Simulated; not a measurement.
A run for the program: R-wB97M-V/def2-TZVPPD on CH4S (SMILES CS) with ghost functions, monomers drawn apart or pushed together. Files ending in .json are basis or fitting sets from the Basis Set Exchange.

Input:
```yaml
crystal:
  periodic: [false, false, false]
  atoms:
    - {symbol: C, position_ang: [0.74522505, 0.89464565, 4.27496788]}
    - {symbol: S, position_ang: [-0.89237039, 0.09529166, 4.25859133]}
    - {symbol: H, position_ang: [0.75063894, 1.76885893, 4.92243083]}
    - {symbol: H, position_ang: [1.43811829, 0.15668147, 4.67575582]}
    - {symbol: H, position_ang: [1.06274530, 1.16481383, 3.26987758]}
    - {symbol: H, position_ang: [-1.58085135, 1.13729286, 3.76490854]}
basis:
  gaussian:
    orbitals: def2-TZVPPD.json
    ghost_atoms:
      - {symbol: H, position_ang: [0.02957959, -0.32952898, 0.15438861]}
      - {symbol: H, position_ang: [0.37830172, -0.16103389, -0.48324705]}
hamiltonian:
  xc: {name: wB97M-V}
scf: {lower_state_search: off}
```

Output:

```
WARN dft: RAYON_NUM_THREADS=2 ignored (pool sized by the plan → 2); use --threads N
Functional definition: wB97M-V
these checks for a lower state are left out or cut short: stability, starts, cluster_reference, orbital_swaps, neighbouring_geometries, increment
integrals: 0.10 GiB planned
832 factors; their error is unknown
integrals: 0.14 GiB planned
261 factors; integrals over basis functions are off by at most 3.6e-5 eV
mean field: 0.93 GiB planned
mean field evaluation 1: about -11935.3274 eV, gradient 2.7e1 eV
mean field evaluation 2: about -11936.0711 eV, gradient 2.0e1 eV
mean field evaluation 4: about -11936.9477 eV, gradient 5.5e-1 eV
mean field evaluation 8: about -11936.9532 eV, gradient 4.0e-2 eV
mean field evaluation 16: about -11936.9529 eV, gradient 7.9e-6 eV
mean field -11936.95289982 eV, -438.6749279110 hartree, gradient 7.9e-6 eV, S^2 0.000000; 0 other end points of the search recorded, 0 dependent functions left out
reference -11936.95296643 eV, -438.6749303590 hartree; 13, 13 occupied and 177, 177 virtual orbitals, 832 factors
Total energy: -11936.95296643 eV, -438.6749303590 hartree
Checks for a lower state left out: stability, starts, cluster_reference, orbital_swaps, neighbouring_geometries, increment
```

Self-consistency was reached.

Cost: around 7 core-seconds (rough).
